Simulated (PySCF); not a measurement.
# CH2F2 (difluoromethane) at B2PLYP/STO-3G

Aim: the vertical singlet–triplet gap of CH2F2 (difluoromethane) at B2PLYP/STO-3G, from 2 runs. The job is set up through a Python script.

The results are computed with PySCF 2.14.0.

9 further runs of the same task are left out: 3 that didn't finish, 6 set aside as unsound or not needed.

### Step 1. The system as given

CH2F2 has 5 atoms, charge 0, and is taken as a singlet. SMILES: `FCF`. The coordinates come from a PBE0-D4/def2-TZVP relaxation.

Bond lengths: F1–C2 1.351 Å, C2–F3 1.351 Å, C2–H4 1.093 Å, C2–H5 1.094 Å. Angles: F1–C2–F3 108.6°, F1–C2–H4 108.8°, F1–C2–H5 108.8°, F3–C2–H4 108.8°, F3–C2–H5 108.8°, H4–C2–H5 113.0°.

### Step 2. A single-point energy at B2PLYP/STO-3G

Input file start.xyz:

```xyz
5

F     -1.073300     0.191200     0.698300
C      0.010100    -0.016900    -0.082300
F      1.090500    -0.179200     0.713200
H     -0.142700    -0.932900    -0.659500
H      0.165300     0.864200    -0.711100
```

Input file run.py:

```python
from pyscf import gto, dft, mp

mol = gto.M(
    atom='start.xyz',
    spin=0,
    verbose=3,
    basis='sto-3g',
    max_memory=1860,
)

calc0 = dft.RKS(mol)
calc0.xc = '0.53*HF + 0.47*B88, 0.73*LYP'
calc0.grids.level = 5
calc0.conv_tol = 1e-10
calc0.kernel()
if not calc0.converged:
    calc0 = calc0.newton().run(calc0.mo_coeff, calc0.mo_occ)

pt = mp.MP2(calc0, frozen=3).run()
e_final = calc0.e_tot + 0.27 * pt.e_corr
print('PT2 part  %.8f' % (0.27 * pt.e_corr))
print('E = %.10f Eh' % e_final)
```

Run with:

```bash
OMP_NUM_THREADS=1 python run.py
```

The log of the run:

```text
converged SCF energy = -235.270392982344
E(RMP2) = -235.379130539631  E_corr = -0.108737557286931
E(SCS-RMP2) = -235.388184539737  E_corr = -0.117791557392745
PT2 part  -0.02935914
E = -235.2997521228 Eh
```

Wall time 2.6 s (1 thread of Arm Neoverse V1, shared host); peak memory 0.19 GiB.

### Step 3. The triplet at the same level

start.xyz is that of step 2.

Input file run.py:

```python
from pyscf import gto, dft, mp

mol = gto.M(
    atom='start.xyz',
    basis='sto-3g',
    verbose=3,
    charge=0,
    max_memory=1860,
    spin=2,
)

ks = dft.UKS(mol)
ks.xc = '0.53*HF + 0.47*B88, 0.73*LYP'
ks.conv_tol = 1e-10
ks.grids.level = 5
ks.kernel()
if not ks.converged:
    ks = ks.newton().run(ks.mo_coeff, ks.mo_occ)

pt = mp.MP2(ks, frozen=3).run()
e_tot = ks.e_tot + 0.27 * pt.e_corr
print('PT2 part  %.8f' % (0.27 * pt.e_corr))
print(f'total energy: {e_tot:.8f} hartree')
```

Run with:

```bash
OMP_NUM_THREADS=1 python run.py
```

The log of the run:

```text
WARN: HOMO 0.302368731014608 >= LUMO -0.340323003038873

WARN: HOMO 0.202087905399487 >= LUMO -0.0170458803314366

WARN: HOMO 0.20516261159447 >= LUMO -0.0408771244362808

WARN: HOMO 0.189114867893523 >= LUMO -0.0372691147604917

WARN: HOMO 0.19232781776764 >= LUMO -0.0340972860510942

WARN: HOMO 0.191888647493951 >= LUMO -0.0345818360021735

WARN: HOMO 0.191420304917742 >= LUMO -0.0350085079664457

WARN: HOMO 0.191431022961415 >= LUMO -0.0348011634551744

WARN: HOMO 0.191431679023669 >= LUMO -0.0347815011492089

WARN: HOMO 0.191429306507767 >= LUMO -0.034860316738993

WARN: HOMO 0.191430316029569 >= LUMO -0.0348659598998967

WARN: HOMO 0.191430026959408 >= LUMO -0.0348653560935119

WARN: HOMO 0.191429861501061 >= LUMO -0.0348654651727597

converged SCF energy = -234.801764844066  <S^2> = 2.0055028  2S+1 = 3.0036663
E(UMP2) = -234.968096549023  E_corr = -0.166331704956908
E(SCS-UMP2) = -234.966430208036  E_corr = -0.164665363970092
PT2 part  -0.04490956
total energy: -234.84667440 hartree
```

Wall time 5.1 s (1 thread of Arm Neoverse V1, shared host); peak memory 0.2 GiB.

### Step 4. Results

Level: B2PLYP/STO-3G, 3 core orbitals frozen.

```
                                        quantity          value
                           singlet: total energy  -235.29975 Eh
               singlet: dipole moment (SCF part)         1.10 D
      singlet: HOMO energy (SCF part's orbitals)       -7.55 eV
      singlet: LUMO energy (SCF part's orbitals)       11.91 eV
    singlet: HOMO–LUMO gap (SCF part's orbitals)       19.47 eV
                           triplet: total energy  -234.84667 Eh
               triplet: dipole moment (SCF part)         0.20 D
                                   triplet: ⟨S²⟩          2.006
vertical energy of the triplet above the singlet      12.329 eV
```

What this shows: At this shape the triplet lies 12.33 eV (1190 kJ/mol) above the singlet. In a minimal basis such a difference can be off by several eV, whatever the method. Mulliken charges (singlet) run from -0.13 on F1 to +0.12 on C2; they depend strongly on the basis. Mulliken charges (triplet) run from -0.09 on C2 to +0.09 on H4; they depend strongly on the basis.
